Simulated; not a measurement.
## Be3Ir: from a trial structure to a relaxed crystal

All numbers below come from DFT PBE, scalar-relativistic, plane waves, PAW. Cutoff 420 eV, Γ-centred k mesh, Gaussian smearing, no spin polarisation in the final step.

Be3Ir was placed on the BiF3 (D0_3) structure type (Fm-3m, No. 225), with Ir in place of Bi, Be in place of F, at a guessed volume.

```yaml
crystal:
  lattice:
    - [0.00000, 2.74366, 2.74366]
    - [2.74366, 0.00000, 2.74366]
    - [2.74366, 2.74366, 0.00000]
  atoms:
    - { symbol: Be, position: [0.50000, 0.50000, 0.50000] }
    - { symbol: Be, position: [0.25000, 0.25000, 0.25000] }
    - { symbol: Be, position: [0.75000, 0.75000, 0.75000] }
    - { symbol: Ir, position: [0.00000, 0.00000, 0.00000] }
```

Cell and atoms relax at zero pressure; the relaxation can't lower the symmetry of the start. After a coarse first stage the cell is made exact in the group found at 0.06 Å.

Energies over the elements count from the elements' standard structures at the same level, with no empirical corrections.

(1) Describe the relaxed structure.

(2) What are its volume, energy, density and gap?

Results:

(1) It keeps Fm-3m (No. 225). The result has the BiF3 (D0_3) structure. Conventional cell: a = 5.391 Å. Be on Wyckoff site b (1 atom of the primitive cell) is coordinated by 8 Be at 2.33 Å and 6 Ir at 2.70 Å; around Be on Wyckoff site c (2 atoms of the primitive cell) lie 4 Be at 2.33 Å, 4 Ir at 2.33 Å and 6 Be at 2.70 Å; Ir is coordinated by 8 Be at 2.33 Å and 6 Be at 2.70 Å.

Space group Fm-3m (No. 225). a = 5.391 Å, b = 5.391 Å, c = 5.391 Å, α = 90.00°, β = 90.00°, γ = 90.00°
| atom | site | symmetry | x | y | z |
| --- | --- | --- | --- | --- | --- |
| Be | 4b | m-3m | 0.5000 | 0.0000 | 0.0000 |
| Be | 8c | -43m | 0.2500 | 0.7500 | 0.7500 |
| Ir | 4a | m-3m | 0.0000 | 0.0000 | 0.0000 |

(2) The volume per atom is 9.79 Å³, the density is 9.30 g/cm³ and the energy over the elements is -0.34 eV/atom. The gap on the 14×14×14 mesh is 0 eV (a metal).

The final run used a 14×14×14 mesh on its 4-atom cell and 0.10 eV smearing. The k mesh leaves about 4 meV/atom of noise in metals. Spin–orbit coupling is left out. Symmetry constrained the relaxation, so the result can be a saddle point. The steps took about 12 core-seconds in all.

Cost: 3 runs of about 0.2 core-minutes in all, on Intel Xeon Platinum 8488C (Sapphire Rapids) (shared hosts).